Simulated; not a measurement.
hcp Re, treated with r²SCAN (plane waves, PAW).

Numerical settings: plane-wave cutoff 600 eV, 18×18×12 k mesh (along the axes of the cell as run), Fermi–Dirac smearing 0.1 eV, finite displacements, no spin polarisation, scalar-relativistic PAW data made under PBE.

The cell has the measured lattice parameters. Conventional cell: a = 2.7610 Å, b = 2.7610 Å, c = 4.4584 Å, α = 90.00°, β = 90.00°, γ = 120.00°.

Re has the hexagonal space group P6₃/mmc (No. 194), the hcp (Mg type) structure, Pearson symbol hP2. Lattice parameters: a = b = 2.761 Å, c = 4.458 Å, α = β = 90.00°, γ = 120.00°. Re on 2c is coordinated by 12 Re at 2.741–2.761 Å (anticuboctahedral). (Neighbours: up to the widest gap in distance over summed covalent radii, below 1.35, at either atom.)

Harmonic phonon frequencies (cm⁻¹; i marks an imaginary mode):

| q point | frequencies |
|---|---|
| Γ | [?] |
| M | [?] |
| A | 81 81 81 81 167 167 |
| L | 95 95 124 124 190 190 |

Problem. Some entries are withheld; supply them.

Solution. 
- Γ, frequencies: 0 0 0 70 112 112
- M, frequencies: 109 112 115 168 195 202

No imaginary mode appears at these points.

Note: the cell isn't this level's own, so it is under some stress, which shifts stiffness and frequencies.
